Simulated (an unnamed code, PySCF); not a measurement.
Cohesive energy (eV/atom) of solids drawn from the class of elemental solids other than molecular ones, at two levels: PBE (unnamed code, PySCF; the runs differ in potentials, basis or settings), and PBE0 (unnamed code, PySCF; the runs differ in potentials, basis or settings).

| solid | PBE | PBE0 | shift (eV/atom) |
|---|---|---|---|
| hcp Lu | 4.17 | 3.98 | -0.19 |
| diamond-structure Si | 4.49 | 4.51 | +0.02 |
| diamond-structure Ge | 3.73 | 3.72 | -0.01 |
| bcc Cs | 0.71 | 0.66 | -0.05 |
| bcc K | 0.87 | 0.82 | -0.05 |
| bcc Li | 1.61 | 1.54 | -0.07 |
| fcc Ca | 1.91 | 1.79 | -0.12 |
| bcc Na | 1.08 | 1.03 | -0.05 |
| fcc Cu | 3.52 | 3.08 | -0.44 |
| body-centred tetragonal In | 2.32 | 2.28 | -0.04 |

The shifts run from -0.44 eV/atom to +0.02 eV/atom, with a median of -0.05 eV/atom.

Over all 10 rows PBE0 is the larger in 1.

The unnamed code's runs of these crystals have no spin polarisation.

Spin–orbit coupling is left out, also for the solids with elements from indium on (hcp Lu, bcc Cs, body-centred tetragonal In); its size isn't shown.

Free atoms are spin-polarised, in the lowest state found; at levels without +SOC their spin–orbit coupling is left out. The solid named is at each level's own relaxed cell; a reference phase can be a single point on another level's cell. The unnamed code's density-functional and Hartree–Fock values are scalar-relativistic unless marked +SOC, with PAW data made under PBE.
